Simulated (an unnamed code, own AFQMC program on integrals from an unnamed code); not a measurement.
# AlP (triplet): AFQMC on the coupled-cluster ladder at distance Al1–P2 = 4.813 Å, 6-31G, part 2 of 2

unnamed code, Gaussian basis, and an in-house AFQMC program on its integrals; all values are calculated; 6-31G, frozen cores. Earlier steps stand in the parts before.

### 14 Phaseless AFQMC, CISD trial on UHF

It reads the integrals that the CCSD(T) run on this determinant wrote.

The run is started by

```bash
> afqmc ham --method phaseless --trial cisd --walkers 200 --populations 1 --least-time 40 --time-step 0.005 --steps-per-block 50 --equilibration-blocks 40 --max-blocks 300 --target-error 0.00068 --factor-cut 1e-05 --start spin_pure --seed 726 --release-times 0.24,0.51,0.99,1.62,2.4 --release-step 0.03 --release-every 4 --taylor-order 6
```

Standard output:

```text
orbitals 16  electrons 5 3  factors 70 of 278
reference energy -582.54358712 Eh
CCSD correlation -0.04617405 Eh in 21 cycles, weight of the determinant in the CISD state 0.9218
energy of the start -582.585251 Eh
 block  time / (1/Eh)  mean weight  energy / Eh
     1     0.250  0.9996  -582.586118
     2     0.500  1.0000  -582.586902
     3     0.750  1.0000  -582.587741
     4     1.000  1.0003  -582.588357
     5     1.250  1.0003  -582.588654
     6     1.500  0.9998  -582.589202
     7     1.750  1.0005  -582.589288
     8     2.000  1.0002  -582.589589
     9     2.250  0.9997  -582.589703
    10     2.500  0.9999  -582.589600
    11     2.750  0.9981  -582.589586
    16     4.000  1.0000  -582.589910
    21     5.250  1.0000  -582.590752
    26     6.500  1.0003  -582.591736
    31     7.750  0.9997  -582.591743
    36     9.000  0.9998  -582.590007
    41    10.250  1.0000  -582.590799
    46    11.500  0.9989  -582.591191
    51    12.750  1.0005  -582.590643
    56    14.000  0.9997  -582.590934
    61    15.250  1.0006  -582.589722
    66    16.500  1.0000  -582.590968
    71    17.750  0.9975  -582.591845
    76    19.000  1.0002  -582.591494
    81    20.250  1.0000  -582.591003
    86    21.500  1.0001  -582.590560
    91    22.750  0.9999  -582.591299
    96    24.000  1.0003  -582.590776
   101    25.250  1.0002  -582.590804
   106    26.500  0.9997  -582.590846
   111    27.750  0.9986  -582.590703
   116    29.000  1.0001  -582.591823
   121    30.250  0.9992  -582.590356
   126    31.500  0.9997  -582.590755
   131    32.750  0.9999  -582.591014
   136    34.000  1.0001  -582.590414
   141    35.250  1.0001  -582.590707
   146    36.500  1.0001  -582.590904
   151    37.750  0.9999  -582.591394
   156    39.000  1.0006  -582.591439
   161    40.250  1.0003  -582.591310
   166    41.500  1.0002  -582.590755
   171    42.750  1.0004  -582.591836
   176    44.000  1.0001  -582.590808
   181    45.250  0.9999  -582.591175
   186    46.500  0.9995  -582.591859
   191    47.750  0.9997  -582.591337
   196    49.000  0.9994  -582.590962
blocks merged  error / Eh  count
     1  0.000039  160
     2  0.000050  80
     4  0.000060  40
     8  0.000069  20
    16  0.000044  10
released: time / (1/Eh)  energy / Eh  error  mean overlap
  0.24  -582.590989  0.000072  1.0003
  0.51  -582.590980  0.000072  0.9988
  0.99  -582.590970  0.000092  0.9937
  1.62  -582.590901  0.000093  0.9961
  2.40  -582.590935  0.000090  0.9905
energy -582.590987 +/- 0.000069 Eh
```

Energy -15853.1084 ± 0.0019 eV. Caveats: constraint bias not in the error.

### 15 Phaseless AFQMC, first-order trial on UHF (settings varied)

It reads the integrals that the CCSD(T) run on this determinant wrote.

The run is started by

```bash
> afqmc ham --method phaseless --trial mp1 --walkers 10 --populations 1 --least-time 40 --time-step 0.04 --steps-per-block 10 --equilibration-blocks 25 --max-blocks 150 --target-error 0.00136 --factor-cut 0.0001 --start spin_pure --seed 8864 --taylor-order 8
```

Standard output:

```text
orbitals 16  electrons 5 3  factors 65 of 278
reference energy -582.54358712 Eh
CCSD correlation -0.04617503 Eh in 21 cycles, weight of the determinant in the CISD state 0.9218
energy of the start -582.577390 Eh
 block  time / (1/Eh)  mean weight  energy / Eh
     1     0.400  0.9921  -582.582129
     2     0.800  0.9887  -582.584614
     3     1.200  1.0106  -582.584379
     4     1.600  0.9965  -582.588593
     5     2.000  1.0178  -582.585766
     6     2.400  1.0100  -582.587373
     7     2.800  0.9900  -582.589210
     8     3.200  0.9852  -582.594093
     9     3.600  0.9997  -582.597517
    10     4.000  1.0095  -582.600706
    13     5.200  0.9931  -582.591374
    16     6.400  1.0095  -582.585861
    19     7.600  1.0013  -582.588602
    22     8.800  0.9854  -582.593138
    25    10.000  1.0230  -582.586710
    28    11.200  1.0094  -582.594586
    31    12.400  0.9996  -582.589211
    34    13.600  1.0014  -582.586855
    37    14.800  0.9842  -582.600160
    40    16.000  0.9990  -582.584289
    43    17.200  1.0036  -582.588828
    46    18.400  0.9852  -582.588169
    49    19.600  0.9996  -582.590493
    52    20.800  0.9940  -582.591729
    55    22.000  0.9939  -582.591013
    58    23.200  1.0081  -582.582278
    61    24.400  1.0066  -582.590945
    64    25.600  1.0095  -582.594442
    67    26.800  1.0030  -582.596370
    70    28.000  0.9902  -582.603236
    73    29.200  0.9922  -582.599591
    76    30.400  1.0043  -582.590266
    79    31.600  0.9954  -582.604088
    82    32.800  1.0029  -582.592318
    85    34.000  1.0040  -582.598645
    88    35.200  0.8999  -582.595780
    91    36.400  0.9951  -582.605346
    94    37.600  0.9999  -582.593604
    97    38.800  0.9986  -582.592570
   100    40.000  1.0127  -582.585264
   103    41.200  0.9998  -582.584355
   106    42.400  0.9826  -582.585044
   109    43.600  0.9965  -582.594306
   112    44.800  1.0224  -582.592181
   115    46.000  0.9947  -582.591367
   118    47.200  0.9666  -582.587131
   121    48.400  0.9898  -582.590100
   124    49.600  1.0149  -582.584550
blocks merged  error / Eh  count
     1  0.000625  100
     2  0.000778  50
     4  0.000926  25
     8  0.001242  12
energy -582.592887 +/- 0.000926 Eh
```

Energy -15853.1601 ± 0.0252 eV. Caveats: constraint bias not in the error. The error still grows with block length (0.0212 to 0.0338 eV), so the bar may be too small.

### 16 AFQMC on the ladder

The full CI on restricted orbitals is not used as the yardstick for these unrestricted rows.

On the UHF determinant, counted from CCSDTQ (a yardstick, not exact):

```
                                                    level  energy (eV)  from CCSDTQ (kcal/mol)  statistical error (kcal/mol)
                                                       HF  -15851.8186                  +29.61                                       
                                                      MP2  -15852.6052                  +11.47                                       
                                                     CCSD  -15853.0750                   +0.64                                       
                                                  CCSD(T)  -15853.0844                   +0.42                                       
                                                 CCSDT(Q)  -15853.1023                   +0.01                                       
                                                   CCSDTQ  -15853.1027                    0.00                                       
     Phaseless AFQMC, CISD trial, step 0.005, 200 walkers  -15853.1084                   -0.13                          0.04
Phaseless AFQMC, first-order trial, step 0.04, 10 walkers  -15853.1601                   -1.32                          0.58
```

The functionals' totals stand on their own zeros and serve differences with other points: PBE -15872.172 eV; r2SCAN -15878.673 eV; PBE0 -15873.628 eV; B3LYP -15881.326 eV; wB97M-V -15879.249 eV; B2PLYP -15872.992 eV.

### 17 Results

The summary covers parts 1 to 2.

| quantity | value |
| --- | --- |
| CCSD(T) on UHF from CCSDTQ | +0.42 kcal/mol |
| Phaseless AFQMC, CISD trial on UHF from CCSDTQ | -0.13 ± 0.04 kcal/mol |

In words: On UHF the phaseless walk with the CISD trial lies -0.13 kcal/mol from CCSDTQ, 3 times its error bar. Error bars are statistical and leave out the constraint, the time step and what remains of the start.
